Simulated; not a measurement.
Candidate structures of WSe2, relaxed level by level: 2H WSe2; WSe2 (P-3m1, No. 164, 12 atoms in the cell; start mp-1028698; a measured phase of this formula has another space group); WSe2 (P-6m2, No. 187, 9 atoms in the cell; start mp-1025572; a measured phase of this formula has another space group). The two mp-… cells are not bulk polymorphs but slabs with vacuum between them: four WSe2 layers (mp-1028698) and three (mp-1025572). Levels: LDA (PAW), PBEsol (PAW), r²SCAN (plane waves, PAW).

### Question
Which structure has the lowest energy at each level, and how far above it lie the others?

### Answer
Lowest: bulk 2H WSe2 at all three levels. The slabs lack the contact between layers across the vacuum, so their energies above the bulk mostly show how strongly each level binds the layers, not the stability of another phase. Energies above the lowest of these candidates, meV/atom:

```
structure                                                                                                                LDA  PBEsol  r²SCAN
-----------------------------------------------------------------------------------------------------------------------  ---  ------  ------
2H WSe2                                                                                                                    0       0       0
WSe2 (P-3m1, No. 164, 12 atoms in the cell; start mp-1028698; a measured phase of this formula has another space group)   10       3       4
WSe2 (P-6m2, No. 187, 9 atoms in the cell; start mp-1025572; a measured phase of this formula has another space group)    13       5       5
```

Started from a measured cell: 2H WSe2.

Static-lattice energies; all cells have the same 12 × 12 k mesh in the plane of the layers. Other structures than these can lie lower.

Note: LDA has no dispersion term either, though it tends to give short spacings of layers, chains or molecules. Note: at r²SCAN the relaxed bulk cell lies over 5 % above the published volume, since the minimum along the layer spacing is shallow. Note: the cell comes from a level without a dispersion term, which matters for the spacing of layers, chains or molecules. Note: the relaxation could not lower the start's symmetry, so the cell can be a saddle point above a distorted one.

A start named mp-… is a Materials Project structure, which need not be a measured phase; here both are few-layer slabs.
